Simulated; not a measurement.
Program: an electronic-structure code.

The input (input.yaml):

```yaml
crystal:
  periodic: [false, false, false]
  atoms:
    - { symbol: Si, position_ang: [0.0, 0.0, 0.0] }
    - { symbol: H, position_ang: [0.0, 0.0, 1.81] }
    - { symbol: H, position_ang: [1.3768, 0.0, -0.4862] }
    - { symbol: H, position_ang: [-0.6877, 1.1914, -0.4862] }
    - { symbol: H, position_ang: [-0.6877, -1.1914, -0.4862] }
    - { symbol: O, position_ang: [-1.879, 0.0, 0.6243] }
    - { symbol: Si, position_ang: [-3.1189, -0.9102, -0.0514] }
    - { symbol: H, position_ang: [-2.618, -2.2382, -0.3935] }
    - { symbol: H, position_ang: [-4.211, -1.0354, 0.9095] }
    - { symbol: H, position_ang: [-3.6069, -0.249, -1.2582] }
    - { symbol: H, position_ang: [-0.9605, 0.0, 1.7351] }
basis:
  gaussian: { orbitals: "6-31G*" }
hamiltonian:
  xc: b3lyp
neb:
  order_check: false
  images: 5
  f_tol: 0.05
  max_iterations: 60
  final_atoms:
    - { symbol: Si, position_ang: [0.0, 0.0, 0.0] }
    - { symbol: H, position_ang: [0.0, 0.0, 1.81] }
    - { symbol: H, position_ang: [1.3768, 0.0, -0.4862] }
    - { symbol: H, position_ang: [-0.6877, 1.1914, -0.4862] }
    - { symbol: H, position_ang: [-0.6877, -1.1914, -0.4862] }
    - { symbol: O, position_ang: [-1.879, 0.0, 0.6243] }
    - { symbol: Si, position_ang: [-3.1189, -0.9102, -0.0514] }
    - { symbol: H, position_ang: [-2.618, -2.2382, -0.3935] }
    - { symbol: H, position_ang: [-4.211, -1.0354, 0.9095] }
    - { symbol: H, position_ang: [-3.6069, -0.249, -1.2582] }
    - { symbol: H, position_ang: [-0.9605, 0.0, 1.7351] }
  initial_path:
    images:
      - { positions_ang: [[0.0, 0.0, 0.0], [0.0, 0.0, 1.81], [1.3768, 0.0, -0.4862], [-0.6877, 1.1914, -0.4862], [-0.6877, -1.1914, -0.4862], [-1.879, 0.0, 0.6243], [-3.1189, -0.9102, -0.0514], [-2.618, -2.2382, -0.3935], [-4.211, -1.0354, 0.9095], [-3.6069, -0.249, -1.2582], [-0.9605, 0.0, 1.7351]] }
      - { positions_ang: [[0.0, 0.0, 0.0], [0.0, 0.0, 1.81], [1.3768, 0.0, -0.4862], [-0.6877, 1.1914, -0.4862], [-0.6877, -1.1914, -0.4862], [-1.879, 0.0, 0.6243], [-3.1189, -0.9102, -0.0514], [-2.618, -2.2382, -0.3935], [-4.211, -1.0354, 0.9095], [-3.6069, -0.249, -1.2582], [-0.9605, 0.0, 1.7351]] }
      - { positions_ang: [[0.0, 0.0, 0.0], [0.0, 0.0, 1.81], [1.3768, 0.0, -0.4862], [-0.6877, 1.1914, -0.4862], [-0.6877, -1.1914, -0.4862], [-1.879, 0.0, 0.6243], [-3.1189, -0.9102, -0.0514], [-2.618, -2.2382, -0.3935], [-4.211, -1.0354, 0.9095], [-3.6069, -0.249, -1.2582], [-0.9605, 0.0, 1.7351]] }
      - { positions_ang: [[0.0, 0.0, 0.0], [0.0, 0.0, 1.81], [1.3768, 0.0, -0.4862], [-0.6877, 1.1914, -0.4862], [-0.6877, -1.1914, -0.4862], [-1.879, 0.0, 0.6243], [-3.1189, -0.9102, -0.0514], [-2.618, -2.2382, -0.3935], [-4.211, -1.0354, 0.9095], [-3.6069, -0.249, -1.2582], [-0.9605, 0.0, 1.7351]] }
      - { positions_ang: [[0.0, 0.0, 0.0], [0.0, 0.0, 1.81], [1.3768, 0.0, -0.4862], [-0.6877, 1.1914, -0.4862], [-0.6877, -1.1914, -0.4862], [-1.879, 0.0, 0.6243], [-3.1189, -0.9102, -0.0514], [-2.618, -2.2382, -0.3935], [-4.211, -1.0354, 0.9095], [-3.6069, -0.249, -1.2582], [-0.9605, 0.0, 1.7351]] }
      - { positions_ang: [[0.0, 0.0, 0.0], [0.0, 0.0, 1.81], [1.3768, 0.0, -0.4862], [-0.6877, 1.1914, -0.4862], [-0.6877, -1.1914, -0.4862], [-1.879, 0.0, 0.6243], [-3.1189, -0.9102, -0.0514], [-2.618, -2.2382, -0.3935], [-4.211, -1.0354, 0.9095], [-3.6069, -0.249, -1.2582], [-0.9605, 0.0, 1.7351]] }
      - { positions_ang: [[0.0, 0.0, 0.0], [0.0, 0.0, 1.81], [1.3768, 0.0, -0.4862], [-0.6877, 1.1914, -0.4862], [-0.6877, -1.1914, -0.4862], [-1.879, 0.0, 0.6243], [-3.1189, -0.9102, -0.0514], [-2.618, -2.2382, -0.3935], [-4.211, -1.0354, 0.9095], [-3.6069, -0.249, -1.2582], [-0.9605, 0.0, 1.7351]] }
```

Launched with:

```bash
$ dft run input.yaml --threads 1 --pin off --max-ram 2048MiB --backend cpu --events-out ev --progress --plain --runs-dir out
```

Problem. What happens?

Solution. The input was rejected before any iteration.

```
Error: invalid value for `neb.final_atoms`: is identical to crystal.atoms — the two endpoints must differ for a path to exist
```
